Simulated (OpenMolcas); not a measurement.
**NaCl (SMILES [Na][Cl]) at FNO-MP2/cc-pCVTZ (RICD fitting, virtual fraction 0.3)**

Aim: the energy change on altering one bond length of NaCl at FNO-MP2/cc-pCVTZ (RICD fitting, virtual fraction 0.3), from 2 runs. 

Program for the calculation: OpenMolcas 26.06.

## 1. Starting point

NaCl has 2 atoms, charge 0, and is taken as a singlet. As SMILES, `[Na][Cl]`. The coordinates come from a PBE0-D4/def2-TZVP relaxation.

Bond lengths: Na1–Cl2 2.358 Å.

## 2. The energy at FNO-MP2/cc-pCVTZ (RICD fitting, virtual fraction 0.3)

Input file job.inp:

```
&GATEWAY
  BasLib=$CurrDir
  Coord
  2
  bohr
  Na    -1.87007297     0.57466571    -0.97698841
  Cl     1.92581989    -0.68823825     0.98454731
  Basis=cc-pCVTZ
  Group=NoSym
  RICD

&SEWARD

&SCF
  PrOrbitals=0

&MBPT2
  FNOMP2=0.3
  DoMP2
  Frozen=6
```

The basis set cc-pCVTZ is read from a file made from the Basis Set Exchange's data (not shown).

Run with:

```console
$ export MOLCAS_MEM=1860
$ pymolcas job.inp > job.log
```

Log (excerpt; [...] marks lines left out):

```text
--- Start Module: gateway ---
[...]
--- Stop Module: gateway /rc=_RC_ALL_IS_WELL_ ---
[...]
      Basis functions          118
[...]
--- Start Module: scf ---
[...]
       Convergence after   9 Iterations
[...]
::    Total SCF energy                               -621.4544743332
[...]
      Total spin, S                                     0.0000000000
[...]
      Total electronic charge=   28.000000
      Total            charge=   -0.000000
[...]
      Dipole Moment (debye):
      Origin of the operator (angstrom)=    0.2223   -0.0991    0.1093
                   X= -7.7913E+00               Y=  2.5922E+00               Z= -4.0262E+00           Total=  9.1452E+00
      Quadrupole Moment (debye*angstrom):
[...]
--- Stop Module: scf /rc=_RC_ALL_IS_WELL_ ---
[...]
--- Start Module: mbpt2 ---
[...]
WARNING!
Default frozen orbitals as non valence orbitals is overwritten by user input.
Default values:   7
[...]
       Reference weight ( Cref**2 )         =        0.91313
::    Total MBPT2 energy                             -621.8727182153
[...]
--- Stop Module: mbpt2 /rc=_RC_ALL_IS_WELL_ ---
[...]
```

Run time: 6.9 s. Hardware: 1 thread of Arm Neoverse V1, shared host; peak memory 0.092 GiB.

## 3. The distorted shape, same level

Input file job.input:

```
&GATEWAY
BasLib
$CurrDir
Coord
2
bohr
Na    -2.81908398     0.89040493    -1.46739123
Cl     1.92581989    -0.68823825     0.98454731
Basis
cc-pCVTZ
Group
NoSym
RICD
&SEWARD
&SCF
PrOrbitals
0
&MBPT2
FNOMP2
0.3
DoMP2
Frozen
6
```

The basis set cc-pCVTZ is read from a file made from the Basis Set Exchange's data (not shown).

Run with:

```console
$ export MOLCAS_MEM=1860
$ pymolcas job.input > job.log
```

Log (excerpt; [...] marks lines left out):

```text
--- Start Module: gateway ---
[...]
--- Stop Module: gateway /rc=_RC_ALL_IS_WELL_ ---
[...]
      Basis functions          118
[...]
--- Start Module: scf ---
[...]
       Convergence after   9 Iterations
[...]
::    Total SCF energy                               -621.4346520326
[...]
      Total spin, S                                     0.0000000000
[...]
      Total electronic charge=   28.000000
      Total            charge=   -0.000000
[...]
      Dipole Moment (debye):
      Origin of the operator (angstrom)=    0.0231   -0.0328    0.0063
                   X= -1.0097E+01               Y=  3.3594E+00               Z= -5.2177E+00           Total=  1.1852E+01
      Quadrupole Moment (debye*angstrom):
[...]
--- Stop Module: scf /rc=_RC_ALL_IS_WELL_ ---
[...]
--- Start Module: mbpt2 ---
[...]
WARNING!
Default frozen orbitals as non valence orbitals is overwritten by user input.
Default values:   7
[...]
       Reference weight ( Cref**2 )         =        0.91213
::    Total MBPT2 energy                             -621.8521524324
[...]
--- Stop Module: mbpt2 /rc=_RC_ALL_IS_WELL_ ---
[...]
```

Wall time 6.6 s (1 thread of Arm Neoverse V1, shared host); peak memory 0.092 GiB.

## 4. Outcome

Level: FNO-MP2/cc-pCVTZ (RICD fitting, virtual fraction 0.3), 6 core orbitals frozen.

```
                                                           quantity          value
                                          first shape: total energy  -621.87272 Eh
                    first shape: dipole moment (mean-field density)         9.15 D
                   first shape: HOMO energy (Hartree–Fock orbitals)       -9.59 eV
                   first shape: LUMO energy (Hartree–Fock orbitals)       -0.44 eV
                 first shape: HOMO–LUMO gap (Hartree–Fock orbitals)        9.15 eV
           first shape: correlation energy (6 core orbitals frozen)     -418.2 mEh
                                      distorted shape: total energy  -621.85215 Eh
                distorted shape: dipole moment (mean-field density)        11.85 D
               distorted shape: HOMO energy (Hartree–Fock orbitals)       -8.83 eV
               distorted shape: LUMO energy (Hartree–Fock orbitals)       -0.86 eV
             distorted shape: HOMO–LUMO gap (Hartree–Fock orbitals)        7.97 eV
       distorted shape: correlation energy (6 core orbitals frozen)     -417.5 mEh
energy change with the Na1–Cl2 bond stretched from 2.358 to 2.947 Å       0.560 eV
```

What this shows: With the Na1–Cl2 bond stretched from 2.358 to 2.947 Å the energy rises by 0.56 eV (54.0 kJ/mol). The first shape isn't relaxed at this level, so the change isn't measured from a minimum.
